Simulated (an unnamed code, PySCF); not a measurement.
Molecule: silicon monoxide, SiO, charge 0, multiplicity 1. SMILES: [O+]#[Si-]
Geometry: optimised at B3LYP-D3(BJ)/def2-TZVP (unnamed code).

Quantity: vertical triplet-singlet gap (E(triplet) - E(singlet); each state is the SCF solution reached for its spin), in eV. Frozen core in correlated methods unless marked; unrestricted references for open shells; no spin-orbit coupling. No relativistic terms. Basis-set limits of correlation are two-point, X^-3; Hartree-Fock from the larger set.

| level | program | vertical triplet-singlet gap (eV) | minus last row |
|---|---|---|---|
| HF/aug-cc-pV(T+d)Z | unnamed code | 3.48 | -0.75 |
| PBE/def2-TZVPD | unnamed code | 3.93 | -0.30 |
| M06-2X/def2-TZVPD | PySCF | 4.20 | -0.03 |
| B2PLYP/def2-TZVPD | unnamed code | 4.19 | -0.04 |
| MP2/aug-cc-pV(D+d)Z | unnamed code | 4.25 | 0.02 |
| MP2/CBS(def2-TZVPPD,def2-QZVPPD) | unnamed code | 4.30 | 0.07 |
| SCS-MP2/aug-cc-pV(D+d)Z | unnamed code | 4.35 | 0.12 |
| SCS-MP2/aug-cc-pV(T+d)Z | unnamed code | 4.39 | 0.16 |
| SCS-MP2/def2-QZVPPD | unnamed code | 4.41 | 0.18 |
| CCSD/aug-cc-pV(D+d)Z | unnamed code | 4.24 | 0.01 |
| CCSD/aug-cc-pV(T+d)Z | unnamed code | 4.20 | -0.03 |
| CCSD/CBS(aug-cc-pV(T+d)Z,aug-cc-pV(Q+d)Z) | unnamed code | 4.22 | -0.01 |
| CCSD(T)/def2-SVPD | unnamed code | 4.27 | 0.04 |
| CCSD(T)/def2-TZVPPD | unnamed code | 4.21 | -0.02 |
| CCSD(T)/aug-cc-pV(Q+d)Z | unnamed code | 4.22 | -0.01 |
| CCSD(T)/CBS(def2-TZVPPD,def2-QZVPPD) | unnamed code | 4.23 | 0.00 |
| CCSD(T)/CBS(aug-cc-pV(T+d)Z,aug-cc-pV(Q+d)Z) | unnamed code | 4.23 | 0.00 |
